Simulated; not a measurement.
`OC(O)(F)Cl` and `OC(F)(Cl)Cl` differ in one atom or group.

PBE0-D4/def2-TZVP geometries, multiplicity 1. Each molecule was computed in one conformer, which needn't be the lowest.

| property | `OC(O)(F)Cl` |
| --- | --- |
| zero-point energy (PBE0-D4/def2-TZVP) / kJ/mol | 103.8 |
| size of the dipole moment (PBE/def2-TZVPP) / D | 2.48 |
| HOMO energy (PBE/def2-TZVPP) / eV | -7.41 |
| HOMO energy (B3LYP/def2-TZVPP) / eV | -8.77 |
| HOMO–LUMO gap (PBE0/def2-TZVPP) / eV | 9.44 |
| size of the dipole moment (ωB97M-V/def2-TZVPP) / D | 2.50 |

Question: Give the same properties after the change, and the shifts. (Estimate.)

Answer: the program gave:
```
                                          property  `OC(F)(Cl)Cl`  shift
    zero-point energy (PBE0-D4/def2-TZVP) / kJ/mol           66.8  -37.0
    size of the dipole moment (PBE/def2-TZVPP) / D           1.82  -0.66
                 HOMO energy (PBE/def2-TZVPP) / eV          -7.47  -0.06
               HOMO energy (B3LYP/def2-TZVPP) / eV          -8.71   0.06
              HOMO–LUMO gap (PBE0/def2-TZVPP) / eV           8.36  -1.08
size of the dipole moment (ωB97M-V/def2-TZVPP) / D           1.89  -0.61
```

With PBE0 the HOMO rises by 0.05 eV and the LUMO falls by 1.02 eV, so the gap narrows by about 1.07 eV. PBE moves the HOMO by -0.06 eV and ωB97M-V by 0.12 eV. The zero-point energy changes by -37.0 kJ/mol with -3 modes. Dipoles are sizes alone; their direction can turn.

B3LYP here is the variant with VWN-RPA as its local correlation; programs differ in this.

Positive LUMOs are unbound, so they and the gaps depend on the basis.

Wall-clock times of runs on species here (6 to 7 atoms): PBE0-D4/def2-TZVPP single point (2 runs), 3.1 to 3.4 s each; B97M-V/def2-TZVPP single point (2 runs), 8 to 9 s each; wB97M-V/def2-TZVPP single point (2 runs), 12 to 13 s each; PBE0-D4/def2-TZVP relaxation (2 runs), 31 to 40 s each; PBE0-D4/def2-TZVP vibrational analysis (2 runs), 1.9 to 2.5 min each. They ran on 2 threads of Arm Neoverse V1 or Intel Xeon at 2.7 GHz. The hosts were shared, so the times are rough. The program was a development build.
